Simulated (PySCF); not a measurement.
**[B2H4]− (SMILES B[BH2-]) at UCCSD(T)/STO-6G**

Aim: the vertical doublet–quartet gap of [B2H4]− at UCCSD(T)/STO-6G, from 2 runs. 

The calculation is run with PySCF 2.14.0.

8 further runs of the same task are left out: 8 set aside as unsound or not needed.

## (1) The structure to begin with

The species is [B2H4]− (6 atoms), meant as a doublet with charge -1. As SMILES, `B[BH2-]`. The coordinates come from a GFN2-xTB relaxation.

Bond lengths: B1–B2 1.583 Å, B1–H3 1.228 Å, B1–H4 1.229 Å, B2–H5 1.229 Å, B2–H6 1.228 Å. Angles: B1–B2–H5 124.8°, B1–B2–H6 125.3°, B2–B1–H3 125.2°, B2–B1–H4 125.2°, H5–B2–H6 109.9°, H3–B1–H4 109.6°.

## (2) A single-point energy at UCCSD(T)/STO-6G

Input file run.py:

```python
from pyscf import gto, cc

mol = gto.Mole()
mol.atom = '''
B     -0.171550    -0.771400    -0.025300
B      0.169320     0.773700     0.027330
H     -0.580440    -1.438850     0.921010
H     -0.069910    -1.485390    -1.020680
H      0.575700     1.435470    -0.925390
H      0.076890     1.486470     1.023030
'''
mol.verbose = 3
mol.spin = 1
mol.max_memory = 1860
mol.charge = -1
mol.basis = 'sto-6g'
mol.build()

mf = mol.UHF()
mf.conv_tol = 1e-10
mf.kernel()
if not mf.converged:
    mf = mf.newton().run(mf.mo_coeff, mf.mo_occ)

mycc = cc.CCSD(mf, frozen=2)
mycc.kernel()
e_t = mycc.ccsd_t()
etot = mycc.e_tot + e_t
print('Final energy', etot)
```

Started as:

```console
$ OMP_NUM_THREADS=1 python run.py
```

The program printed:

```text
converged SCF energy = -51.3752345659727  <S^2> = 0.75422507  2S+1 = 2.0042206
E(UCCSD) = -51.47890742688062  E_corr = -0.1036728609079485
UCCSD(T) correction = -0.000734075908932597
Final energy -51.47964150278955
```

Wall time 1.1 s (1 thread of Intel Xeon Platinum 8259CL at 2.50GHz (Skylake/Cascade Lake), shared host); peak memory 0.12 GiB.

## (3) The quartet at the same level

Input file input.py:

```python
from pyscf import gto, cc

system = gto.M(
    atom='''
B     -0.171550    -0.771400    -0.025300
B      0.169320     0.773700     0.027330
H     -0.580440    -1.438850     0.921010
H     -0.069910    -1.485390    -1.020680
H      0.575700     1.435470    -0.925390
H      0.076890     1.486470     1.023030
''',
    basis='sto-6g',
    charge=-1,
    verbose=3,
    max_memory=1860,
    spin=3,
)

myscf = system.UHF()
myscf.conv_tol = 1e-10
myscf.kernel()
if not myscf.converged:
    myscf = myscf.newton().run(myscf.mo_coeff, myscf.mo_occ)

mycc = cc.CCSD(myscf, frozen=2)
mycc.kernel()
e_t = mycc.ccsd_t()
energy = mycc.e_tot + e_t
print('E = %.10f Eh' % energy)
```

Started as:

```console
$ OMP_NUM_THREADS=1 python input.py
```

The program printed:

```text
WARN: HOMO 0.276366513941895 >= LUMO -0.238593173373396

converged SCF energy = -51.1381685595156  <S^2> = 3.7722095  2S+1 = 4.0110894
E(UCCSD) = -51.22271520516231  E_corr = -0.0845466456467131
UCCSD(T) correction = -0.000523560703533119
E = -51.2232387659 Eh
```

Run time: 1.2 s. Hardware: 1 thread of Intel Xeon Platinum 8259CL at 2.50GHz (Skylake/Cascade Lake), shared host; peak memory 0.12 GiB.

## (4) What came out

At UCCSD(T)/STO-6G, 2 core orbitals frozen:

| quantity | value |
| --- | --- |
| doublet: total energy | -51.47964 Eh |
| doublet: HOMO energy (Hartree–Fock orbitals) (highest over α and β) | 2.10 eV |
| doublet: LUMO energy (Hartree–Fock orbitals) (lowest over α and β) | 14.18 eV |
| doublet: correlation energy (2 core orbitals frozen) | -104.4 mEh |
| doublet: (T) correction | -0.73 mEh |
| doublet: ⟨S²⟩ of the reference determinant | 0.754 |
| doublet: T1 diagnostic | 0.005 |
| quartet: total energy | -51.22324 Eh |
| quartet: HOMO energy (Hartree–Fock orbitals) (highest over α and β) | 4.84 eV |
| quartet: LUMO energy (Hartree–Fock orbitals) (lowest over α and β) | 10.19 eV |
| quartet: correlation energy (2 core orbitals frozen) | -85.1 mEh |
| quartet: (T) correction | -0.52 mEh |
| quartet: ⟨S²⟩ of the reference determinant | 3.772 |
| quartet: T1 diagnostic | 0.010 |
| vertical energy of the quartet above the doublet | 6.977 eV |

In words: At this shape the quartet lies 6.98 eV (161 kcal/mol) above the doublet. For an anion a state so high probably lies above electron detachment. In a minimal basis such a difference can be off by several eV, whatever the method. The triples (doublet) make up 0.7 % of the correlation energy. The HOMO (doublet) lies at positive energy, 2.10 eV: the electron is unbound at this level or held by a compact basis; values depend on the basis. The triples (quartet) make up 0.6 % of the correlation energy. The HOMO (quartet) lies at positive energy, 4.84 eV: the electron is unbound at this level or held by a compact basis; values depend on the basis.
